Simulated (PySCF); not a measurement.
**UCCSDT/STO-3G run of CHF2 (difluoromethyl radical)**

Aim: the vertical ionisation energy of CHF2 (difluoromethyl radical) at UCCSDT/STO-3G, from 2 runs. The job is set up through a Python script.

The results are computed with PySCF 2.14.0.

4 further runs of the same task are left out: 4 set aside as unsound or not needed.

**1. The structure to begin with**

The species is CHF2 (4 atoms), meant as a doublet with charge 0. As SMILES, `F[CH]F`. Geometry: relaxed at PBE0-D4/def2-TZVP.

Bond lengths: F1–C2 1.321 Å, C2–F3 1.321 Å, C2–H4 1.090 Å. Angles: F1–C2–F3 111.3°, F1–C2–H4 114.3°, F3–C2–H4 114.3°.

**2. A single-point energy at UCCSDT/STO-3G**

geometry.xyz

```xyz
4
CHF2
F     -1.208200     0.264600    -0.141700
C      0.038600     0.063400     0.244400
F      0.433100    -1.166800    -0.029600
H      0.736500     0.838700    -0.073100
```

input.py

```python
# F[CH]F
from pyscf import gto, cc

mol = gto.M(
    atom='geometry.xyz',
    verbose=4,
    max_memory=1860,
    basis='sto-3g',
    spin=1,
)

mf = mol.UHF()
mf.conv_tol = 1e-10
mf.kernel()
if not mf.converged:
    mf = mf.newton().run(mf.mo_coeff, mf.mo_occ)

mycc = cc.CCSDT(mf, frozen=3)
mycc.kernel()
e_final = mycc.e_tot
print('E = %.10f Eh' % e_final)
```

Command:

```console
OMP_NUM_THREADS=1 python input.py
```

The program printed:

```text
PySCF version 2.14.0

[INPUT] num. atoms = 4
[INPUT] num. electrons = 25
[INPUT] charge = 0
[INPUT] spin (= nelec alpha-beta = 2S) = 1
[INPUT] symmetry False subgroup None
[INPUT] Mole.unit = angstrom
[INPUT] Symbol           X                Y                Z      unit          X                Y                Z       unit  Magmom
[INPUT]  1 F     -1.208200000000   0.264600000000  -0.141700000000 AA   -2.283167103700   0.500021532560  -0.267774191851 Bohr   0.0
[INPUT]  2 C      0.038600000000   0.063400000000   0.244400000000 AA    0.072943428408   0.119808636297   0.461849064844 Bohr   0.0
[INPUT]  3 F      0.433100000000  -1.166800000000  -0.029600000000 AA    0.818440384549  -2.204932442143  -0.055935893287 Bohr   0.0
[INPUT]  4 H      0.736500000000   0.838700000000  -0.073100000000 AA    1.391783290742   1.584913300673  -0.138138979706 Bohr   0.0

[... 72 lines left out ...]
converged SCF energy = -234.001309028623  <S^2> = 0.7549437  2S+1 = 2.0049376
[... 17 lines left out ...]
WARN: A large `blksize_v_aaa` is being used, which may cause large memory consumption
[... 3 lines left out ...]
WARN: A large `blksize_v_aab` is being used, which may cause large memory consumption
[... 10 lines left out ...]
Init t2, MP2 energy = -0.0720716963581829
[... 16 lines left out ...]
UCCSDT converged
[... 3 lines left out ...]
E = -234.0995356904 Eh
```

Run time: 0.98 s. Hardware: 1 thread of AMD EPYC 9R45 (Zen 5), shared host; peak memory 0.12 GiB.

**3. The singlet cation at the same level**

run.py

```python
from pyscf import gto, scf, cc

mol = gto.M(
    atom='''
F       -1.208200       0.264600      -0.141700
C        0.038600       0.063400       0.244400
F        0.433100      -1.166800      -0.029600
H        0.736500       0.838700      -0.073100
''',
    spin=0,
    charge=1,
    basis='sto-3g',
    max_memory=1860,
    verbose=3,
)

calc0 = scf.RHF(mol)
calc0.conv_tol = 1e-10
calc0.kernel()
if not calc0.converged:
    calc0 = calc0.newton().run(calc0.mo_coeff, calc0.mo_occ)

mycc = cc.CCSDT(calc0, frozen=3)
mycc.kernel()
etot = mycc.e_tot
print(f'total energy: {etot:.8f} hartree')
```

Command:

```console
OMP_NUM_THREADS=1 python run.py
```

The program printed:

```text
converged SCF energy = -233.716090432366
_make_eris_incore_RCCSDT

WARN: A large `blksize` is being used, which may cause large memory consumption
      for storing contraction intermediates. If memory is sufficient, consider using
      `pyscf.cc.rccsdt_highm.RCCSDT` instead.

RCCSDT converged
E(RCCSDT) = -233.883601554023   E_corr = -0.1675111216569127
E_corr(same-spin) = -0.0332296884893826
E_corr(oppo-spin) = -0.13428143316753
total energy: -233.88360155 hartree
```

Run time: 0.74 s. Hardware: 1 thread of AMD EPYC 9R45 (Zen 5), shared host; peak memory 0.11 GiB.

**4. Results**

At UCCSDT/STO-3G, 3 core orbitals frozen:

| quantity | value |
| --- | --- |
| doublet CHF2: total energy | -234.09954 Eh |
| doublet CHF2: dipole moment (Hartree–Fock density) | 0.91 D |
| doublet CHF2: HOMO energy (Hartree–Fock orbitals) (highest over α and β) | -8.37 eV |
| doublet CHF2: LUMO energy (Hartree–Fock orbitals) (lowest over α and β) | 7.74 eV |
| doublet CHF2: correlation energy (3 core orbitals frozen) | -98.2 mEh |
| doublet CHF2: ⟨S²⟩ of the reference determinant | 0.755 |
| doublet CHF2: T1 diagnostic | 0.014 |
| singlet cation: total energy | -233.88360 Eh |
| singlet cation: HOMO energy (Hartree–Fock orbitals) | -23.72 eV |
| singlet cation: LUMO energy (Hartree–Fock orbitals) | -6.88 eV |
| singlet cation: HOMO–LUMO gap (Hartree–Fock orbitals) | 16.84 eV |
| singlet cation: correlation energy (3 core orbitals frozen) | -167.5 mEh |
| singlet cation: T1 diagnostic | 0.030 |
| vertical ionisation energy (to the singlet cation) | 5.876 eV |

What this shows: The vertical ionisation energy comes to 5.88 eV (136 kcal/mol). Only the singlet of the ionised species was computed; a triplet could lie lower. In a minimal basis such a difference can be off by several eV, whatever the method. The T1 diagnostic (singlet cation) of 0.030 is above the customary mark for such species, so a single reference may not serve. Mulliken charges (singlet cation) of the mean-field density run from +0.08 on F1 to +0.56 on C2; they depend strongly on the basis.
